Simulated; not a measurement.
Mulliken charges of C4H3ClS (`Clc1cccs1`) from ωB97M-V/def2-TZVPP (PBE0-D4/def2-TZVP geometry).

```json
{"atom": "Cl1", "x (Å)": "1.648", "y (Å)": "0.942", "z (Å)": "-2.289", "charge (e)": "-0.043"}
{"atom": "C2", "x (Å)": "0.630", "y (Å)": "0.497", "z (Å)": "-0.996", "charge (e)": "-0.037"}
{"atom": "C3", "x (Å)": "0.775", "y (Å)": "-0.572", "z (Å)": "-0.165", "charge (e)": "-0.115"}
{"atom": "C4", "x (Å)": "-0.262", "y (Å)": "-0.631", "z (Å)": "0.798", "charge (e)": "-0.157"}
{"atom": "C5", "x (Å)": "-1.160", "y (Å)": "0.386", "z (Å)": "0.674", "charge (e)": "-0.139"}
{"atom": "S6", "x (Å)": "-0.756", "y (Å)": "1.431", "z (Å)": "-0.616", "charge (e)": "0.117"}
{"atom": "H7", "x (Å)": "1.589", "y (Å)": "-1.279", "z (Å)": "-0.247", "charge (e)": "0.127"}
{"atom": "H8", "x (Å)": "-0.337", "y (Å)": "-1.402", "z (Å)": "1.553", "charge (e)": "0.121"}
{"atom": "H9", "x (Å)": "-2.038", "y (Å)": "0.580", "z (Å)": "1.271", "charge (e)": "0.126"}
```

Task: By hand: the dipole of these point charges (1 e Å = 4.8032 D).

Result: Σ q r = (-0.165, -0.039, 0.180) e Å, of length 0.247 e Å = 1.19 D.

Task: How does the dipole of the full density compare? (An estimate is asked.)

Result: Computed: (-0.138, -0.139, 0.245) e Å, 1.51 D; the point charges give 0.79 times that, at 21° from its direction.

Point charges leave out the atoms' own dipoles, such as those of lone pairs, and Mulliken's split depends on the basis, so the two needn't agree.

Wall-clock times of runs on this molecule (9 atoms): PBE0-D4/def2-TZVPP single point, 4.7 s on 2 threads; B97M-V/def2-TZVPP single point, 12 s on 2 threads; PBE0-D4/def2-TZVP relaxation, 12 s on one NVIDIA H100 GPU, with 2 threads; wB97M-V/def2-TZVPP single point, 16 s on 2 threads; PBE0-D4/def2-TZVP vibrational analysis, 99 s on one NVIDIA H100 GPU, with 2 threads. The processor wasn't recorded. Some GPUs were shared with other jobs. The program was a development build.
